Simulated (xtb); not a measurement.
xtb input (GFN1-xTB):

```bash
xtb mol.xyz --gfn 1 --sp --chrg 1 --uhf 0
```
mol.xyz:
```
3

N     -0.00000000    -0.00000000    -0.43758825
N      0.00000000     0.00000000     0.64838676
H     -0.00000000    -0.00000000    -1.47558960
```

End of the output:

```
         :::::::::::::::::::::::::::::::::::::::::::::::::::::
         ::                     SUMMARY                     ::
         :::::::::::::::::::::::::::::::::::::::::::::::::::::
         :: total energy              -6.304212633320 Eh    ::
         :: gradient norm              0.014652670586 Eh/a0 ::
         :: HOMO-LUMO gap              7.030912947746 eV    ::
         ::.................................................::
         :: SCC energy                -6.410207943320 Eh    ::
         :: -> electrostatic           0.175422655627 Eh    ::
         :: repulsion energy           0.106290517511 Eh    ::
         :: dispersion energy         -0.000295207511 Eh    ::
         :: halogen bond corr.         0.000000000000 Eh    ::
         :: add. restraining           0.000000000000 Eh    ::
         :: total charge               1.000000000000 e     ::
         :::::::::::::::::::::::::::::::::::::::::::::::::::::

           -------------------------------------------------
          |                Property Printout                |
           -------------------------------------------------

    * Orbital Energies and Occupations

         #    Occupation            Energy/Eh            Energy/eV
      -------------------------------------------------------------
         1        2.0000           -1.2239247             -33.3047
         2        2.0000           -1.0656258             -28.9972
         3        2.0000           -0.9400267             -25.5794
         4        2.0000           -0.9400267             -25.5794
         5        2.0000           -0.9104595             -24.7749 (HOMO)
         6                         -0.6520782             -17.7440 (LUMO)
         7                         -0.6520782             -17.7440
         8                         -0.4482469             -12.1974
         9                         -0.1316623              -3.5827
        10                          0.8717519              23.7216
      -------------------------------------------------------------
                  HL-Gap            0.2583813 Eh            7.0309 eV
             Fermi-level           -0.7812688 Eh          -21.2594 eV

  Mulliken/CM5 charges         n(s)   n(p)   n(d)
     1N     0.23758  0.06630   1.423  3.340  0.000
     2N     0.34702  0.33535   1.625  3.028  0.000
     3H     0.41541  0.59835   0.585  0.000  0.000

Wiberg/Mayer (AO) data.
largest (>0.10) Wiberg bond orders for each atom

 ---------------------------------------------------------------------------
     #   Z sym  total        # sym  WBO       # sym  WBO       # sym  WBO
 ---------------------------------------------------------------------------
     1   7 N    3.723 --     2 N    2.937     3 H    0.786
     2   7 N    2.974 --     1 N    2.937
     3   1 H    0.823 --     1 N    0.786
 ---------------------------------------------------------------------------

Topologies differ in total number of bonds
Writing topology from bond orders to xtbtopo.mol
Note: The following floating-point exceptions are signalling: IEEE_DENORMAL
normal termination of xtb

 dipole moment from electron density (au)
     X       Y       Z
  -0.0000  -0.0000  -1.3609  total (Debye):    3.459

           -------------------------------------------------
          | TOTAL ENERGY               -6.304212633320 Eh   |
          | GRADIENT NORM               0.014652670586 Eh/α |
          | HOMO-LUMO GAP               7.030912947746 eV   |
           -------------------------------------------------

------------------------------------------------------------------------
------------------------------------------------------------------------
 total:
 SCF:
```
